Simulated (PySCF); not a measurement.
**The first ionisation energy along the alkaline earths**

Calculated with PySCF 2.14 from differences of total energies of unrestricted determinants, without spin-orbit coupling. Values in eV. The last column holds reference values (NIST; (s) semi-empirical, (t) theoretical, else measured). Unmarked ones compare directly (S terms, centres of terms, or small fine structure); those marked * lie between the lowest fine-structure levels and include a spin-orbit shift.

| element | configurations | MP2 (valence) | CCSD(T) (valence) | FCI (valence) | r2SCAN | CCSD (valence and next inner shell) | CCSD(T) (valence and next inner shell) | reference |
| --- | --- | --- | --- | --- | --- | --- | --- | --- |
| Be (ANO-RCC-VTZP, spin-free X2C) | [He] 2s2 → [He] 2s1 | 8.785 | 9.288 | 9.288 | 8.799 | 9.284 | 9.293 | 9.323 |
| Mg (ANO-RCC-VTZP, spin-free X2C) | [Ne] 3s2 → [Ne] 3s1 | 7.189 | 7.522 | 7.522 | 7.396 | 7.542 | 7.568 | 7.646 |
| Ca (ANO-RCC-VTZP, spin-free X2C) | [Ar] 4s2 → [Ar] 4s1 | 5.628 | 5.904 | 5.904 | 5.832 | 5.971 | 6.020 | 6.113 |
| Ba (ANO-RCC-VTZP, spin-free X2C) | [Xe] 6s2 → [Xe] 6s1 | 4.762 | 4.960 | 4.960 | 5.003 | 5.112 | 5.187 | 5.212 |
| Ra (ANO-RCC-VTZP, spin-free X2C) | [Rn] 7s2 → [Rn] 7s1 | 4.736 | 4.901 | 4.901 | 4.988 | 5.092 | 5.165 | 5.278 |

**Question.** Fill in the row of Sr (ANO-RCC-VTZP, spin-free X2C) ([Kr] 5s2 → [Kr] 5s1).

**Answer.** MP2 (valence) 5.197; CCSD(T) (valence) 5.440; FCI (valence) 5.440; r2SCAN 5.428; CCSD (valence and next inner shell) 5.539; CCSD(T) (valence and next inner shell) 5.595; reference 5.695 (eV).

"Valence" correlates the outer s and p shells and, in groups 3 to 12 and the f block, the outer d or f shell, open or full, or the next shell where the ion has no valence electron left; the wider scheme adds the next inner shell.
